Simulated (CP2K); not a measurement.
**SiNH4O (SMILES N[SiH]O): AM1**

What is the vertical doublet–quartet gap of SiNH4O at AM1? 

The calculation is run with CP2K 2026.2.

6 further runs of the same task are left out: 3 that didn't finish, 3 set aside as unsound or not needed. Runs told in other sessions of the task aren't counted.

## Step 1: Starting point

SiNH4O has 7 atoms, charge 0, and is taken as a doublet. SMILES: `N[SiH]O`. The shape is that of a PBE0-D4/def2-TZVP optimisation. This is one conformer, not always the lowest.

Bond lengths: N1–Si2 1.723 Å, Si2–O3 1.649 Å, N1–H4 1.008 Å, N1–H5 1.009 Å, Si2–H6 1.500 Å, O3–H7 0.961 Å. Angles: N1–Si2–O3 109.4°, N1–Si2–H6 104.3°, O3–Si2–H6 112.7°, Si2–N1–H4 120.5°, Si2–N1–H5 118.7°, Si2–O3–H7 115.8°, H4–N1–H5 110.8°.

## Step 2: The energy at AM1

molecule.xyz reads:

```xyz
7

N     -0.694900     0.548300    -0.575200
Si     0.293100     0.159000     0.781300
O      1.622900    -0.672400     0.270300
H     -0.355900     1.168100    -1.294800
H     -1.685800     0.673200    -0.432900
H     -0.599100    -0.661900     1.664700
H      1.480900    -1.282400    -0.459000
```

calc.inp reads:

```
&FORCE_EVAL
   METHOD QUICKSTEP
   &DFT
      MULTIPLICITY 2
      UNRESTRICTED_KOHN_SHAM T
      &QS
         METHOD AM1
         EPS_DEFAULT 1.0E-10
         &SE
            &COULOMB
               CUTOFF [angstrom] 50
               RC_RANGE [angstrom] 0
            &END
            &EXCHANGE
               CUTOFF [angstrom] 50
               RC_RANGE [angstrom] 0
            &END
         &END
      &END
      &POISSON
         PERIODIC NONE
         POISSON_SOLVER ANALYTIC
      &END
      &SCF
         SCF_GUESS ATOMIC
         EPS_SCF 1.0E-07
         MAX_SCF 30
         &OT
            MINIMIZER DIIS
            PRECONDITIONER FULL_ALL
         &END
         &OUTER_SCF
            EPS_SCF 1.0E-07
            MAX_SCF 5
         &END
      &END
      &PRINT
         &MOMENTS
            PERIODIC F
            REFERENCE COM
            MAX_MOMENT 1
         &END
         &MO_CUBES
            NLUMO 5
            NHOMO -1
            WRITE_CUBE F
         &END
         &HIRSHFELD OFF
         &END
      &END
   &END
   &SUBSYS
      &CELL
         ABC 11.3 10.5 11
         PERIODIC NONE
      &END
      &TOPOLOGY
         COORD_FILE_NAME molecule.xyz
         COORD_FILE_FORMAT XYZ
         &CENTER_COORDINATES
         &END
      &END
   &END
&END

&GLOBAL
   PROJECT_NAME calc
   RUN_TYPE ENERGY
   PRINT_LEVEL MEDIUM
&END
```

Run with:

```
$ OMP_NUM_THREADS=1 cp2k.psmp -i calc.inp > calc.out 2>&1
```

The log of the run:

```text
CP2K| version string:                                       CP2K version 2026.2
[...]
 GLOBAL| Method name                                                        CP2K
[...]
 GLOBAL| Run type                                                         ENERGY
[...]
                             - Atoms:                                          7
[...]
                             - Spherical basis functions:                     16
[...]
 Number of electrons:                                                         10
[...]
     1 OT DIIS     0.15E+00    0.0     0.18744963       -21.6337674195 -2.16E+01
[...]
     9 OT DIIS     0.15E+00    0.0     0.00000009       -24.5233589106 -1.47E-11
  *** SCF run converged in     9 steps ***
  Core-core repulsion energy [eV]:                            892.72454454109265
  Core Hamiltonian energy [eV]:                             -1104.43943082812393
  Two-electron integral energy [eV]:                         -911.19929296456007
  Electronic energy [eV]:                                   -1560.03907731040385
  Total energy [eV]:                                         -667.31453276931120
  Atomic reference energy [eV]:                               664.31523927697879
  Heat of formation [kcal/mol]:                               -69.16535652179384
[...]
 SE_DIPOLE| Moment [Debye]          1.35774433      -1.26324447       0.86081125
 SE_DIPOLE| Derivative [a.u.]       0.00000000       0.00000000       0.00000000
 *** WARNING in qs_scf_post_se.F:140 :: Printing of MO cube files not ***
 *** implemented for Semi-Empirical method.                           ***
 ENERGY| Total FORCE_EVAL ( QS ) energy [hartree]            -24.523358910632133
[...]
```

It took 0.71 s on 1 thread of Arm Neoverse V2, shared host.

## Step 3: The quartet at the same level

molecule.xyz is that of step 2.

gas.inp reads:

```
&GLOBAL
   PROJECT_NAME gas
   RUN_TYPE ENERGY
   PRINT_LEVEL MEDIUM
&END GLOBAL

&FORCE_EVAL
   METHOD Quickstep
   &DFT
      CHARGE 0
      MULTIPLICITY 4
      UNRESTRICTED_KOHN_SHAM T
      &QS
         METHOD AM1
         EPS_DEFAULT 1.0E-10
         &SE
            &COULOMB
               CUTOFF [angstrom] 50
               RC_RANGE [angstrom] 0
            &END COULOMB
            &EXCHANGE
               CUTOFF [angstrom] 50
               RC_RANGE [angstrom] 0
            &END EXCHANGE
         &END SE
      &END QS
      &POISSON
         PERIODIC NONE
         POISSON_SOLVER ANALYTIC
      &END POISSON
      &SCF
         SCF_GUESS ATOMIC
         EPS_SCF 1.0E-07
         MAX_SCF 30
         &OT ON
            MINIMIZER DIIS
            PRECONDITIONER FULL_ALL
         &END OT
         &OUTER_SCF
            EPS_SCF 1.0E-07
            MAX_SCF 5
         &END OUTER_SCF
      &END SCF
      &PRINT
         &MOMENTS
            PERIODIC F
            REFERENCE COM
            MAX_MOMENT 1
         &END MOMENTS
         &MO_CUBES
            NLUMO 5
            NHOMO -1
            WRITE_CUBE F
         &END MO_CUBES
         &HIRSHFELD OFF
         &END HIRSHFELD
      &END PRINT
   &END DFT
   &SUBSYS
      &CELL
         ABC [angstrom] 11.3 10.5 11
         PERIODIC NONE
      &END CELL
      &TOPOLOGY
         COORD_FILE_NAME molecule.xyz
         COORD_FILE_FORMAT XYZ
         &CENTER_COORDINATES
         &END CENTER_COORDINATES
      &END TOPOLOGY
   &END SUBSYS
&END FORCE_EVAL
```

Run with:

```
$ OMP_NUM_THREADS=1 cp2k.psmp -i gas.inp -o gas.out
```

The log of the run:

```text
CP2K| version string:                                       CP2K version 2026.2
[...]
 GLOBAL| Method name                                                        CP2K
[...]
 GLOBAL| Run type                                                         ENERGY
[...]
                             - Atoms:                                          7
[...]
                             - Spherical basis functions:                     16
[...]
 Number of electrons:                                                         11
[...]
     1 OT DIIS     0.15E+00    0.0     0.20280846       -21.4860852728 -2.15E+01
[...]
    30 OT DIIS     0.15E+00    0.0     0.00000005       -24.3677890783 -1.08E-11
  *** SCF run converged in    30 steps ***
  Core-core repulsion energy [eV]:                            892.72454454109265
  Core Hamiltonian energy [eV]:                             -1073.31819341042205
  Two-electron integral energy [eV]:                         -964.97522695373323
  Electronic energy [eV]:                                   -1555.80580688728878
  Total energy [eV]:                                         -663.08126234619601
  Atomic reference energy [eV]:                               664.31523927697879
  Heat of formation [kcal/mol]:                                28.45618629035466
[...]
 SE_DIPOLE| Moment [Debye]          0.03468540       0.18641457       1.37857924
 SE_DIPOLE| Derivative [a.u.]       0.00000000       0.00000000       0.00000000
 *** WARNING in qs_scf_post_se.F:140 :: Printing of MO cube files not ***
 *** implemented for Semi-Empirical method.                           ***
 ENERGY| Total FORCE_EVAL ( QS ) energy [hartree]            -24.367789078335814
[...]
```

Run time: 1 s. Hardware: 1 thread of Arm Neoverse V2, shared host.

## Step 4: Results

At AM1:

| quantity | value |
| --- | --- |
| doublet: total energy | -24.52336 Eh |
| doublet: dipole moment | 2.04 D |
| doublet: heat of formation | -69.2 kcal/mol |
| quartet: total energy | -24.36779 Eh |
| quartet: dipole moment | 1.39 D |
| quartet: heat of formation | 28.5 kcal/mol |
| vertical energy of the quartet above the doublet | 4.233 eV |

At this shape the quartet lies 4.23 eV (408 kJ/mol) above the doublet.
